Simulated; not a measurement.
One change: `NC(S)C=O` becomes `O=CC(F)S`.

PBE0-D4/def2-TZVP geometries, multiplicity 1. Each molecule was computed in one conformer, which needn't be the lowest.

```csv
property,`NC(S)C=O`
HOMO–LUMO gap (ωB97M-V/def2-TZVPP) / eV,10.51
size of the dipole moment (B3LYP/def2-TZVPP) / D,1.76
LUMO energy (PBE0/def2-TZVPP) / eV,-1.27
HOMO–LUMO gap (PBE/def2-TZVPP) / eV,3.39
HOMO–LUMO gap (B3LYP/def2-TZVPP) / eV,5.46
size of the dipole moment (PBE/def2-TZVPP) / D,1.67
```

Problem. Give the same properties after the change, and the shifts. (An estimate is asked.)

Solution. The program gave:
| property | `O=CC(F)S` | shift |
| --- | --- | --- |
| HOMO–LUMO gap (ωB97M-V/def2-TZVPP) / eV | 10.67 | 0.16 |
| size of the dipole moment (B3LYP/def2-TZVPP) / D | 1.36 | -0.40 |
| LUMO energy (PBE0/def2-TZVPP) / eV | -1.71 | -0.44 |
| HOMO–LUMO gap (PBE/def2-TZVPP) / eV | 3.54 | 0.15 |
| HOMO–LUMO gap (B3LYP/def2-TZVPP) / eV | 5.51 | 0.05 |
| size of the dipole moment (PBE/def2-TZVPP) / D | 1.29 | -0.38 |

With PBE0 the HOMO falls by 0.53 eV and the LUMO falls by 0.44 eV, so the gap widens by about 0.09 eV. PBE moves the HOMO by -0.64 eV and ωB97M-V by -0.47 eV. Dipoles are sizes alone; their direction can turn.

B3LYP here is the variant with VWN-RPA as its local correlation; programs differ in this.

Positive LUMOs are unbound, so they and the gaps depend on the basis.

Wall-clock times of runs on species here (8 to 10 atoms): PBE0-D4/def2-TZVPP single point (2 runs), 2.1 to 3.5 s each on 2 to 4 threads; PBE0-D4/def2-TZVP vibrational analysis, 2.3 min on 2 threads. They ran on AMD EPYC 7B13 or Arm Neoverse V1. The hosts were shared, so the times are rough. The program was a development build.
